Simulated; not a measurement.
Dimer: HCl (SMILES Cl) (first 2 atoms) with HCl (SMILES Cl); geometry from B3LYP-D3(BJ)/def2-TZVP.
(charge 0, multiplicity 1):
```xyz
4

Cl    -0.16304     0.37939    -0.10163
H      0.96354    -0.22873    -0.19615
Cl     0.37862     0.13708     3.59989
H      0.00557     0.32241     2.38103
```

Counterpoise-corrected where a basis set is named; no monomer relaxation.

Frozen-core correlation. CBS: X⁻³ extrapolation of the correlation energy, Hartree–Fock from the larger set.

The values were computed with Gaussian orbitals. Values without a source in brackets are computed.

**Question.** Predict the interaction energy from revPBE/def2-TZVPPD.

**Answer.** -33 meV

**Question.** Estimate the interaction energy that CCSD(T)/CBS(aug-cc-pV(T+d)Z, aug-cc-pV(Q+d)Z) returns for this input.

**Answer.** -87 meV

**Question.** What interaction energy does CCSD(T)/aug-cc-pV(D+d)Z give?

**Answer.** -57 meV
